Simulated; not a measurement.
Input (wB97X-V/def2-TZVPD):

Input:
```yaml
crystal:
  periodic: [false, false, false]
  atoms:
    - {symbol: C, position_ang: [-0.69272317, 0.11838624, -0.00471318]}
    - {symbol: N, position_ang: [0.69817852, -0.11549684, -0.01936428]}
    - {symbol: H, position_ang: [-1.22204869, -0.63877871, -0.58426364]}
    - {symbol: H, position_ang: [-0.91948182, 1.14289724, -0.30190122]}
    - {symbol: H, position_ang: [-1.04052385, 0.01034810, 1.04968316]}
    - {symbol: H, position_ang: [1.08188890, -1.05423543, -0.13393290]}
    - {symbol: H, position_ang: [1.36925485, 0.63792927, 0.13424367]}
basis:
  gaussian:
    orbitals: def2-TZVPD
hamiltonian:
  xc: {name: wB97X-V}
total_charge: 1
magnetization: {spin_polarized: true, initial_magnetization: 1}
output: {forces: true}
```

End of the output:

```
integrals: 0.04 GiB planned
608 factors; their error is unknown
integrals: 0.07 GiB planned
266 factors; integrals over basis functions are off by at most 3.2e-6 eV
mean field: 0.55 GiB planned
mean field evaluation 1: about -2593.7837 eV, gradient 3.8e1 eV
mean field evaluation 2: about -2596.4626 eV, gradient 2.9e1 eV
mean field evaluation 4: about -2599.5984 eV, gradient 1.6e0 eV
mean field evaluation 8: about -2599.6276 eV, gradient 3.5e-2 eV
mean field evaluation 16: about -2599.6126 eV, gradient 4.8e-5 eV
mean field -2599.61260173 eV, -95.5340010329 hartree, gradient 4.8e-5 eV, S^2 0.754704; 0 other end points of the search recorded, 0 dependent functions left out
the calculation of the forces begins
reference -2599.61260048 eV, -95.5340009869 hartree; 9, 8 occupied and 110, 111 virtual orbitals, 608 factors
Total energy: -2599.61260048 eV, -95.5340009869 hartree
Atom 0 at    -0.692723     0.118386    -0.004713 Å, force    -0.116725     0.005676     0.089261 eV/Å
Atom 1 at     0.698179    -0.115497    -0.019364 Å, force     0.041179    -0.010880     0.024525 eV/Å
Atom 2 at    -1.222049    -0.638779    -0.584264 Å, force    -0.007538    -0.037452    -0.056278 eV/Å
Atom 3 at    -0.919482     1.142897    -0.301901 Å, force     0.007817     0.052971    -0.041948 eV/Å
Atom 4 at    -1.040524     0.010348     1.049683 Å, force     0.064218    -0.009111    -0.011322 eV/Å
Atom 5 at     1.081889    -1.054235    -0.133933 Å, force    -0.000232    -0.034500    -0.007491 eV/Å
Atom 6 at     1.369255     0.637929     0.134244 Å, force     0.011281     0.033295     0.003253 eV/Å
Dipole moment:     0.292342    -0.056783     0.045035 e Å
```
